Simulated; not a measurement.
Input file:

```yaml
crystal:
  periodic: [false, false, false]
  atoms:
    - {symbol: B, position_ang: [0.000000, -1.372048, 1.711638]}
    - {symbol: Ga, position_ang: [0.000000, 0.288829, 0.521323]}
    - {symbol: Cl, position_ang: [0.000000, -0.200272, -1.574405]}
    - {symbol: H, position_ang: [0.000000, 1.781282, 0.957035]}
basis:
  gaussian: {orbitals: "6-31G*"}
magnetization: {spin_polarized: false, initial_magnetization: 2}
correlation: {active_space: {ras: {orbitals: [6, 2, 43], electrons: 14, max_holes: 2, max_particles: 2}, fixed_orbitals: true}}
accuracy: high
```

```sh
$ dft run in.yaml --threads 1 --pin off --events-out ev --progress --plain --max-ram 2393MiB
```

The program prints:

```
1343 factors; integrals over basis functions are off by at most 4.4e-9 eV
mean field evaluation 1: about -65512.5532 eV, gradient 1.5e1 eV
mean field evaluation 2: about -65512.6036 eV, gradient 1.5e1 eV
mean field evaluation 4: about -65514.9225 eV, gradient 3.0e0 eV
mean field evaluation 8: about -65515.1869 eV, gradient 8.5e-1 eV
mean field evaluation 16: about -65515.2040 eV, gradient 9.5e-6 eV
mean field evaluation 32: about -65514.8203 eV, gradient 3.3e-1 eV
mean field evaluation 64: about -65514.7847 eV, gradient 1.4e-1 eV
mean field -65515.20403681 eV, -2407.6393405524 hartree, gradient 1.6e-8 eV, S^2 2.000000; 6 other end points of the search recorded, 0 dependent functions left out
reference -65515.20403681 eV, -2407.6393405524 hartree; 28, 26 occupied and 43, 45 virtual orbitals, 1343 factors
state -65521.35130539 eV, -2407.8652485059 hartree
Total energy: -65521.35130539 eV, -2407.8652485059 hartree
```

Ran on 1 thread of Arm Neoverse V1, shared host: 17 s wall, 0.22 GiB peak host memory.
